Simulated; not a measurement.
# CH₃OS−: an energy map over angle H4–C1–S2 and angle H6–C1–H5

A grid of calculations on CH₃OS, SMILES CS[O-], charge −1, to see where the energy is lowest and how it rises around there.

The runs use an electronic-structure code; RKS wB97X-V/def2-SVPD.

## (1) Where the work starts

6 atoms, charge -1, spin multiplicity 1.

Atoms are counted from 1 here; the program's logs count them from 0.

Bond lengths: C1–S2 1.845 Å, C1–H4 1.114 Å, C1–H5 1.114 Å, C1–H6 1.113 Å, S2–O3 1.618 Å. Angles: S2–C1–H4 110.9°, S2–C1–H5 110.9°, S2–C1–H6 108.1°, H4–C1–H5 108.3°, H4–C1–H6 109.3°, H5–C1–H6 109.3°, C1–S2–O3 104.3°.

As a file:

```xyz
6
CH3OS
C    -0.30314    0.36216   -0.29042
S     0.01431   -1.31721    0.40463
O     1.41595   -1.16227    1.19731
H    -0.38114    1.12054    0.52119
H     0.51641    0.66950   -0.97876
H    -1.26240    0.32727   -0.85394
```

This geometry comes from a loose relaxation at PBE in a small basis, which is not shown.

## (2) Geometry optimisation

File input.yaml:

```yaml
crystal:
  periodic: [false, false, false]
  atoms:
    - { symbol: C, position_ang: [-0.303137, 0.36216, -0.290417] }
    - { symbol: S, position_ang: [0.01431, -1.317209, 0.404625] }
    - { symbol: O, position_ang: [1.415951, -1.162266, 1.197308] }
    - { symbol: H, position_ang: [-0.38114, 1.120545, 0.521186] }
    - { symbol: H, position_ang: [0.516415, 0.669496, -0.978763] }
    - { symbol: H, position_ang: [-1.262399, 0.327274, -0.85394] }
total_charge: -1
basis:
  gaussian: { orbitals: def2-SVPD }
hamiltonian:
  xc: { name: wB97X-V }
output:
  forces: true
relax:
  f_tol: 0.003
  max_steps: 120
```

Run with:

```console
$ dft run input.yaml --threads 1 --pin off --max-ram 2560MiB --backend cpu --events-out ev --progress --plain --runs-dir out
```

What it wrote (excerpt; [...] marks lines left out):

```text
Warning: RAYON_NUM_THREADS=1 ignored (pool sized by the plan → 1); use --threads N
[...]
Functional definition: wB97X-V
[...]
      + integral(e_c_pw_opposite_spin*poly(b97_u_opposite, cos0, cos1)) + vv10(b, c)
821 factors; their error is unknown
335 factors; integrals over basis functions are off by at most 6.7e-7 eV
[...]
mean field -13959.79476884 eV, -513.0129954660 hartree, gradient 2.4e-5 eV, S^2 0.000000; 0 other end points of the search recorded, 0 dependent functions left out
[...]
reference -13959.79476676 eV, -513.0129953898 hartree; 17, 17 occupied and 77, 77 virtual orbitals, 821 factors
relax step   1: F+E_penalty+E_count = -13959.79476884 eV  Δ(F+E_penalty+E_count) = +0.000e0 eV  max|allowed force component| = 4.590e-1 eV/Å  Δτ_max = 0.0000 Å  (31 SCF iters, accepted)
[...]
relax step   5: F+E_penalty+E_count = -13959.81056969 eV  Δ(F+E_penalty+E_count) = -8.647e-6 eV  max|allowed force component| = 3.455e-3 eV/Å  Δτ_max = 0.0011 Å  (25 SCF iters, accepted)
[...]
relax step   6: F+E_penalty+E_count = -13959.81057033 eV  Δ(F+E_penalty+E_count) = -6.449e-7 eV  max|allowed force component| = 4.136e-4 eV/Å  Δτ_max = 0.0004 Å  (25 SCF iters, accepted)
821 factors; their error is unknown
335 factors; integrals over basis functions are off by at most 6.4e-7 eV
mean field -13959.81057033 eV, -513.0135761603 hartree, gradient 3.6e-5 eV, S^2 0.000000; 1 other end points of the search recorded, 0 dependent functions left out
[...]
reference -13959.81056827 eV, -513.0135760843 hartree; 17, 17 occupied and 77, 77 virtual orbitals, 821 factors
Total energy: -13959.81056827 eV, -513.0135760843 hartree
Atom 0 at    -0.300393     0.350893    -0.285341 Å, force     0.000198    -0.000059     0.000152 eV/Å
Atom 1 at     0.008038    -1.305297     0.397455 Å, force    -0.000240     0.000414    -0.000295 eV/Å
Atom 2 at     1.397765    -1.127413     1.175717 Å, force     0.000053    -0.000115     0.000080 eV/Å
Atom 3 at    -0.372582     1.098613     0.525072 Å, force    -0.000117     0.000096     0.000084 eV/Å
Atom 4 at     0.518619     0.650740    -0.963852 Å, force     0.000017    -0.000004    -0.000169 eV/Å
Atom 5 at    -1.251447     0.332462    -0.849052 Å, force     0.000089    -0.000332     0.000149 eV/Å
Dipole moment:    -0.545476     0.467968    -0.467244 e Å
```

It took 56 s on 1 thread of Arm Neoverse V1, shared host; peak memory 0.22 GiB.

Step by step:

```
step  energy from step 1 (eV)  largest force component (eV/Å)
   1                   0.0000                          0.4590
   2                  -0.0123                          0.2670
   3                  -0.0157                          0.0390
   4                  -0.0158                          0.0114
   5                  -0.0158                          0.0035
   6                  -0.0158                          0.0004
```

Distances of close pairs at the start and the end, largest changes first:

```csv
bond,before (Å),after (Å),change (Å)
C1–S2,1.845,1.818,-0.027
S2–O3,1.618,1.603,-0.015
C1–H5,1.114,1.105,-0.009
C1–H4,1.114,1.105,-0.009
C1–H6,1.113,1.106,-0.007
```

## (3) Setting up the map

- angle H4–C1–S2: 9 values from 85.6 to 135.6 °
- angle H6–C1–H5: 9 values from 74.2 to 144.2 °

Nothing else is relaxed (all other coordinates rigid). Energies count from the relaxed molecule at the same level. Points are written as (first, second).

Below, 3 of the grid's runs; all are launched alike.

## (4) The run at (116.9°, 135.5°)

File input.yaml:

```yaml
crystal:
  periodic: [false, false, false]
  atoms:
    - { symbol: C, position_ang: [-0.300393, 0.350893, -0.285341] }
    - { symbol: S, position_ang: [0.008038, -1.305297, 0.397455] }
    - { symbol: O, position_ang: [1.397765, -1.127413, 1.175717] }
    - { symbol: H, position_ang: [-0.3911, 1.181062, 0.438301] }
    - { symbol: H, position_ang: [0.518619, 0.65074, -0.963852] }
    - { symbol: H, position_ang: [-1.390706, 0.196475, -0.385271] }
total_charge: -1
basis:
  gaussian: { orbitals: def2-SVPD }
hamiltonian:
  xc: { name: wB97X-V }
output:
  forces: true
```

Run with:

```console
$ dft run input.yaml --threads 1 --pin off --max-ram 2560MiB --backend cpu --events-out ev --progress --plain --runs-dir out
```

What it wrote (excerpt; [...] marks lines left out):

```text
Warning: RAYON_NUM_THREADS=1 ignored (pool sized by the plan → 1); use --threads N
[...]
[... 1 set-up line as earlier in the session ...]
[...]
      + integral(e_c_pw_opposite_spin*poly(b97_u_opposite, cos0, cos1)) + vv10(b, c)
821 factors; their error is unknown
320 factors; integrals over basis functions are off by at most 2.6e-5 eV
[...]
mean field -13959.24304896 eV, -512.9927201347 hartree, gradient 5.7e-5 eV, S^2 0.000000; 0 other end points of the search recorded, 0 dependent functions left out
[...]
reference -13959.24304691 eV, -512.9927200590 hartree; 17, 17 occupied and 77, 77 virtual orbitals, 821 factors
Total energy: -13959.24304691 eV, -512.9927200590 hartree
Atom 0 at    -0.300393     0.350893    -0.285341 Å, force    -0.481249    -0.258316     1.585091 eV/Å
Atom 1 at     0.008038    -1.305297     0.397455 Å, force     0.609523     0.583465     0.496215 eV/Å
Atom 2 at     1.397765    -1.127413     1.175717 Å, force     0.066772    -0.336263     0.023868 eV/Å
Atom 3 at    -0.391100     1.181062     0.438301 Å, force     0.677304    -0.196963     0.738027 eV/Å
Atom 4 at     0.518619     0.650740    -0.963852 Å, force    -0.849103    -0.103103    -0.861189 eV/Å
Atom 5 at    -1.390706     0.196475    -0.385271 Å, force    -0.023247     0.311180    -1.982011 eV/Å
Dipole moment:    -0.543184     0.454033    -0.427689 e Å
```

Run time: 7.8 s. Hardware: 1 thread of Arm Neoverse V1, shared host; peak memory 0.21 GiB.

On the map this point reads 0.57 eV.

## (5) Grid point (85.6°, 109.2°)

input.yaml, as its differences from that of step 4:

```diff
@@ -6,5 +6,5 @@
     - { symbol: O, position_ang: [1.397765, -1.127413, 1.175717] }
-    - { symbol: H, position_ang: [-0.3911, 1.181062, 0.438301] }
+    - { symbol: H, position_ang: [-0.292581, 0.692534, 0.765509] }
     - { symbol: H, position_ang: [0.518619, 0.65074, -0.963852] }
-    - { symbol: H, position_ang: [-1.390706, 0.196475, -0.385271] }
+    - { symbol: H, position_ang: [-1.25138, 0.332501, -0.849167] }
 total_charge: -1
```

Run with:

```console
$ dft run input.yaml --threads 1 --pin off --max-ram 2560MiB --backend cpu --events-out ev --progress --plain --runs-dir out
```

What it wrote (excerpt; [...] marks lines left out):

```text
Warning: RAYON_NUM_THREADS=1 ignored (pool sized by the plan → 1); use --threads N
[...]
[... 1 set-up line as earlier in the session ...]
[...]
      + integral(e_c_pw_opposite_spin*poly(b97_u_opposite, cos0, cos1)) + vv10(b, c)
821 factors; their error is unknown
320 factors; integrals over basis functions are off by at most 2.0e-5 eV
[...]
mean field -13959.31317955 eV, -512.9952973862 hartree, gradient 1.9e-5 eV, S^2 0.000000; 0 other end points of the search recorded, 0 dependent functions left out
[...]
reference -13959.31317748 eV, -512.9952973099 hartree; 17, 17 occupied and 77, 77 virtual orbitals, 821 factors
Total energy: -13959.31317748 eV, -512.9952973099 hartree
Atom 0 at    -0.300393     0.350893    -0.285341 Å, force     0.296506    -0.889917     0.614528 eV/Å
Atom 1 at     0.008038    -1.305297     0.397455 Å, force     0.133885    -1.836227    -0.664457 eV/Å
Atom 2 at     1.397765    -1.127413     1.175717 Å, force    -0.125125     0.289650     0.039117 eV/Å
Atom 3 at    -0.292581     0.692534     0.765509 Å, force    -0.225959     1.909897    -0.893139 eV/Å
Atom 4 at     0.518619     0.650740    -0.963852 Å, force     0.034417     0.259206     0.405116 eV/Å
Atom 5 at    -1.251380     0.332501    -0.849167 Å, force    -0.113724     0.267392     0.498834 eV/Å
Dipole moment:    -0.542649     0.447178    -0.454940 e Å
```

It took 9.5 s on 1 thread of Arm Neoverse V1, shared host; peak memory 0.21 GiB.

That is 0.50 eV from the zero.

## (6) Point (110.6°, 109.2°)

input.yaml, as its differences from that of step 5:

```diff
@@ -6,3 +6,3 @@
     - { symbol: O, position_ang: [1.397765, -1.127413, 1.175717] }
-    - { symbol: H, position_ang: [-0.292581, 0.692534, 0.765509] }
+    - { symbol: H, position_ang: [-0.372531, 1.098381, 0.52529] }
     - { symbol: H, position_ang: [0.518619, 0.65074, -0.963852] }
```

Run with:

```console
$ dft run input.yaml --threads 1 --pin off --max-ram 2560MiB --backend cpu --events-out ev --progress --plain --runs-dir out
```

What it wrote (excerpt; [...] marks lines left out):

```text
Warning: RAYON_NUM_THREADS=1 ignored (pool sized by the plan → 1); use --threads N
[...]
[... 1 set-up line as earlier in the session ...]
[...]
      + integral(e_c_pw_opposite_spin*poly(b97_u_opposite, cos0, cos1)) + vv10(b, c)
821 factors; their error is unknown
320 factors; integrals over basis functions are off by at most 1.7e-5 eV
[...]
mean field -13959.81056934 eV, -513.0135761239 hartree, gradient 2.3e-5 eV, S^2 0.000000; 0 other end points of the search recorded, 0 dependent functions left out
[...]
reference -13959.81056728 eV, -513.0135760480 hartree; 17, 17 occupied and 77, 77 virtual orbitals, 821 factors
Total energy: -13959.81056728 eV, -513.0135760480 hartree
Atom 0 at    -0.300393     0.350893    -0.285341 Å, force     0.000688    -0.000642     0.000481 eV/Å
Atom 1 at     0.008038    -1.305297     0.397455 Å, force    -0.000344    -0.000525    -0.000821 eV/Å
Atom 2 at     1.397765    -1.127413     1.175717 Å, force    -0.000015     0.000129     0.000083 eV/Å
Atom 3 at    -0.372531     1.098381     0.525290 Å, force    -0.000379     0.000962    -0.001067 eV/Å
Atom 4 at     0.518619     0.650740    -0.963852 Å, force     0.000314     0.000277     0.000377 eV/Å
Atom 5 at    -1.251380     0.332501    -0.849167 Å, force    -0.000265    -0.000202     0.000947 eV/Å
Dipole moment:    -0.545474     0.467979    -0.467241 e Å
```

Wall time 8.7 s (1 thread of Arm Neoverse V1, shared host); peak memory 0.21 GiB.

That is 0.00 eV from the zero.

## (7) All points together

81 points were computed. Energies in eV, from the relaxed molecule at the same level:

| angle H6–C1–H5 (°) ↓, angle H4–C1–S2 (°) → | 85.6 | 91.9 | 98.1 | 104.4 | 110.6 | 116.9 | 123.1 | 129.4 | 135.6 |
| --- | --- | --- | --- | --- | --- | --- | --- | --- | --- |
| 144.2 | 1.18 | 1.01 | 0.91 | 0.86 | 0.88 | 0.95 | 1.08 | 1.26 | 1.49 |
| 135.5 | 0.83 | 0.66 | 0.54 | 0.49 | 0.50 | 0.57 | 0.69 | 0.87 | 1.10 |
| 126.7 | 0.60 | 0.41 | 0.29 | 0.23 | 0.22 | 0.28 | 0.39 | 0.57 | 0.79 |
| 118.0 | 0.49 | 0.29 | 0.15 | 0.07 | 0.06 | 0.10 | 0.20 | 0.37 | 0.59 |
| 109.2 | 0.50 | 0.28 | 0.12 | 0.03 | 0.00 | 0.03 | 0.12 | 0.27 | 0.48 |
| 100.5 | 0.62 | 0.38 | 0.21 | 0.10 | 0.06 | 0.07 | 0.15 | 0.28 | 0.48 |
| 91.7 | 0.86 | 0.61 | 0.42 | 0.29 | 0.23 | 0.22 | 0.28 | 0.41 | 0.59 |
| 83.0 | 1.22 | 0.94 | 0.74 | 0.59 | 0.51 | 0.49 | 0.53 | 0.64 | 0.81 |
| 74.2 | 1.69 | 1.40 | 1.17 | 1.01 | 0.91 | 0.87 | 0.90 | 0.99 | 1.14 |

On the same grid, largest force on an atom (eV/Å):

| angle H6–C1–H5 (°) ↓, angle H4–C1–S2 (°) → | 85.6 | 91.9 | 98.1 | 104.4 | 110.6 | 116.9 | 123.1 | 129.4 | 135.6 |
| --- | --- | --- | --- | --- | --- | --- | --- | --- | --- |
| 144.2 | 3.67 | 3.52 | 3.27 | 2.94 | 2.56 | 2.57 | 2.60 | 2.63 | 2.66 |
| 135.5 | 3.10 | 2.97 | 2.74 | 2.43 | 2.07 | 2.01 | 2.06 | 2.12 | 2.27 |
| 126.7 | 2.39 | 2.28 | 2.06 | 1.77 | 1.44 | 1.39 | 1.47 | 1.73 | 2.20 |
| 118.0 | 2.01 | 1.56 | 1.35 | 1.05 | 0.73 | 0.76 | 1.13 | 1.63 | 2.12 |
| 109.2 | 2.12 | 1.57 | 1.03 | 0.51 | 0.00 | 0.51 | 1.01 | 1.53 | 2.04 |
| 100.5 | 2.26 | 1.71 | 1.18 | 0.78 | 0.67 | 1.02 | 1.47 | 1.95 | 2.43 |
| 91.7 | 2.42 | 1.87 | 1.58 | 1.46 | 1.35 | 1.54 | 1.95 | 2.42 | 2.90 |
| 83.0 | 2.57 | 2.38 | 2.26 | 2.14 | 2.03 | 1.93 | 2.27 | 2.72 | 3.20 |
| 74.2 | 3.14 | 3.04 | 2.93 | 2.82 | 2.71 | 2.62 | 2.54 | 2.78 | 3.25 |

## (8) What came out

| quantity | value |
| --- | --- |
| lowest point | (110.6°, 109.2°), 0.00 eV |
| highest computed point | (85.6°, 74.2°), 1.69 eV above the lowest |
| largest force on an atom (eV/Å) | 0.00 at (110.6°, 109.2°) to 3.67 at (85.6°, 144.2°); 0.00 at the lowest point |
| time for the whole task | 13 min on 1 thread, shared host |

In words: The lowest computed point is at (110.6°, 109.2°), 0.00 eV from the relaxed molecule at the same level. No other kind of well shows on this grid. The highest computed point, (85.6°, 74.2°), lies 1.69 eV above the lowest. Round the minimum the valley is somewhat tilted: raising angle H4–C1–S2 shifts the best value of angle H6–C1–H5 downwards (coupling k₁₂/√(k₁₁k₂₂) about 0.2).
